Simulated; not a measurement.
Geometry optimisation, RKS PBE-D4/def2-SVP.

Input file:

```yaml
crystal:
  periodic: [false, false, false]
  atoms:
    - { symbol: O, position_ang: [-0.9809, 0.103, 0.7724] }
    - { symbol: C, position_ang: [-0.0547, -0.0659, -0.2165] }
    - { symbol: O, position_ang: [1.182, -0.0953, 0.3599] }
    - { symbol: F, position_ang: [-0.1826, -1.2743, -0.7537] }
    - { symbol: Cl, position_ang: [-0.1383, 1.1866, -1.4424] }
    - { symbol: H, position_ang: [-1.1332, 1.1273, 0.7411] }
    - { symbol: H, position_ang: [1.369, -1.0493, 0.4934] }
basis:
  gaussian: { orbitals: def2-SVP }
hamiltonian:
  xc: pbe
  dispersion: d4
relax:
  f_tol: 0.015
  max_steps: 40
```

Run as:

```bash
$ dft run input.yaml --threads 1 --pin off --max-ram 2048MiB --backend cpu --events-out ev --progress --plain --runs-dir out
```

Problem. Where does it end, and by what steps?

Solution. The run converged. After 15 steps the energy has fallen by 0.415 eV; H7 moved furthest, 0.49 Å.

```json
{"step": "0", "energy less start (eV)": "0.0000", "largest force component (eV/Å)": "2.759", "accepted": "yes"}
{"step": "1", "energy less start (eV)": "-0.2946", "largest force component (eV/Å)": "1.003", "accepted": "yes"}
{"step": "2", "energy less start (eV)": "-0.3435", "largest force component (eV/Å)": "0.449", "accepted": "yes"}
{"step": "3", "energy less start (eV)": "-0.3532", "largest force component (eV/Å)": "0.197", "accepted": "yes"}
{"step": "4", "energy less start (eV)": "-0.3630", "largest force component (eV/Å)": "0.317", "accepted": "yes"}
{"step": "5", "energy less start (eV)": "-0.3691", "largest force component (eV/Å)": "0.135", "accepted": "yes"}
{"step": "6", "energy less start (eV)": "-0.3762", "largest force component (eV/Å)": "0.106", "accepted": "yes"}
{"step": "7", "energy less start (eV)": "-0.3705", "largest force component (eV/Å)": "1.060", "accepted": "no"}
{"step": "8", "energy less start (eV)": "-0.3926", "largest force component (eV/Å)": "0.252", "accepted": "yes"}
{"step": "9", "energy less start (eV)": "-0.4060", "largest force component (eV/Å)": "0.155", "accepted": "yes"}
{"step": "10", "energy less start (eV)": "-0.4044", "largest force component (eV/Å)": "0.588", "accepted": "no"}
{"step": "11", "energy less start (eV)": "-0.4113", "largest force component (eV/Å)": "0.147", "accepted": "yes"}
{"step": "12", "energy less start (eV)": "-0.4138", "largest force component (eV/Å)": "0.086", "accepted": "yes"}
{"step": "13", "energy less start (eV)": "-0.4147", "largest force component (eV/Å)": "0.050", "accepted": "yes"}
{"step": "14", "energy less start (eV)": "-0.4148", "largest force component (eV/Å)": "0.021", "accepted": "yes"}
{"step": "15", "energy less start (eV)": "-0.4148", "largest force component (eV/Å)": "0.003", "accepted": "yes"}
```

```xyz
7
Properties=species:S:1:pos:R:3
O -1.020 0.062 0.648
C -0.053 -0.110 -0.309
O 1.231 -0.108 0.174
F -0.348 -1.291 -0.911
Cl -0.104 1.205 -1.566
H -0.896 0.954 1.029
H 1.251 -0.780 0.888
```

The run took 21 s on 1 CPU thread of a shared host.
